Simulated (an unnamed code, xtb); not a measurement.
## A geometry optimisation of C2H2F3 with r2SCAN-D4/def2-SVP

The starting geometry of this gas-phase doublet has its atoms placed at random.

```xyz
7

C     0.1711   -0.1870    0.3053
C    -0.5636    0.8828    0.8412
F     0.2465    1.4782   -0.8546
F    -1.1137    1.8613   -0.2199
F     1.4430    0.8674   -0.3666
H    -0.7864   -0.0001   -0.1762
H     0.8618    0.8058    0.7965
```

Q: One run relaxed it with r2SCAN-D4/def2-SVP. What is a likely outcome?

A: It loosens into C2HF + FH + F, which stay close as a complex. Distances that change by over a tenth: C1–C2 (1.40 → 1.21 Å), C2–H6 (1.37 → 2.28 Å). Contacts that open: C1–H7 (1.31 → 1.94 Å). Contacts that close: C2–F4 (1.54 → 1.26 Å), F5–H7 (1.30 → 0.95 Å).

The energy falls by 13.30 eV over 40 steps:

```json
{"step": "1", "E − E(last) (eV)": "13.305"}
{"step": "5", "E − E(last) (eV)": "4.595"}
{"step": "10", "E − E(last) (eV)": "0.952"}
{"step": "14", "E − E(last) (eV)": "0.079"}
{"step": "18", "E − E(last) (eV)": "0.070"}
{"step": "23", "E − E(last) (eV)": "0.068"}
{"step": "27", "E − E(last) (eV)": "0.030"}
{"step": "31", "E − E(last) (eV)": "0.005"}
{"step": "36", "E − E(last) (eV)": "0.000"}
{"step": "40", "E − E(last) (eV)": "0.000"}
```

Final geometry (Å):

```yaml
atoms:
  - { symbol: C, position_ang: [-0.6511, -0.1344, 0.5326] }
  - { symbol: C, position_ang: [-1.0591, 0.9957, 0.3757] }
  - { symbol: F, position_ang: [0.9675, 2.5545, -0.7408] }
  - { symbol: F, position_ang: [-1.5023, 2.1685, 0.2202] }
  - { symbol: F, position_ang: [1.8759, 0.7093, -0.5512] }
  - { symbol: H, position_ang: [-0.3709, -1.1580, 0.7046] }
  - { symbol: H, position_ang: [0.9988, 0.5728, -0.2155] }
```

From the same start GFN2-xTB ends elsewhere, in pieces: C2HF2 + FH.

From so rough a start the end depends on the optimiser's path, so another program may land elsewhere. The end wasn't checked by frequencies. Open shells are spin-unrestricted. Run with the unnamed code, 4.4 min on 1 thread of Intel(R) Xeon(R) Platinum 8259CL CPU @ 2.50GHz (Skylake/Cascade Lake) (shared host).
